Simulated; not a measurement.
Molecule: C$_{2}$H$_{5}$S, net charge 0, doublet state. SMILES: CC[S]
Geometry: optimised at B3LYP-D3(BJ)/def2-TZVP.

Wanted: atomisation energy, in kcal/mol. Set-up: six Cartesian d functions in 6-31G* and its kin unless marked 5d; frozen cores in correlated levels; dispersion terms only where a functional's name holds one; open shells spin-unrestricted; atomisation electronic, to ground-state atoms; no spin-orbit coupling; non-relativistic. CBS(X,Y): correlation extrapolated as X^-3; Hartree-Fock from the larger set. The bracket is a focal-point correction in the basis named. Ab initio and DFT rows: single points at B3LYP-D3(BJ) geometries.

```tsv
species	coefficient	E at B3LYP/6-31G*, Eh	E at PBE0/def2-TZVPD, Eh
CC[S]	-1	-477.37494	-477.17476
C atom	+2	-37.84628	-37.80543
H atom	+5	-0.50027	-0.50104
S atom	+1	-398.10499	-397.97420
```

Coupled cluster is a level with limits of its own, used here on species with T1 under 0.025 (0.045 for open shells) and stable references: RI-MP2/CBS(cc-pV(T+d)Z,cc-pV(Q+d)Z)+[CCSD(T)-MP2]/cc-pV(T+d)Z. Value to compare with, RI-MP2/CBS(cc-pV(T+d)Z,cc-pV(Q+d)Z)+[CCSD(T)-MP2]/cc-pV(T+d)Z: 677.2 kcal/mol. 1 Eh = 627.5095 kcal/mol.

Work the quantity out at each level, and compare with RI-MP2/CBS(cc-pV(T+d)Z,cc-pV(Q+d)Z)+[CCSD(T)-MP2]/cc-pV(T+d)Z.


- B3LYP/6-31G*: the sum of coefficient times E is 1.07604 Eh, or 675.23 kcal/mol. Result: 675.2 kcal/mol. Its difference against RI-MP2/CBS(cc-pV(T+d)Z,cc-pV(Q+d)Z)+[CCSD(T)-MP2]/cc-pV(T+d)Z is -2.0 kcal/mol.
- PBE0/def2-TZVPD: the sum of coefficient times E is 1.08450 Eh, or 680.53 kcal/mol. Result: 680.5 kcal/mol. Its difference against RI-MP2/CBS(cc-pV(T+d)Z,cc-pV(Q+d)Z)+[CCSD(T)-MP2]/cc-pV(T+d)Z is 3.3 kcal/mol.
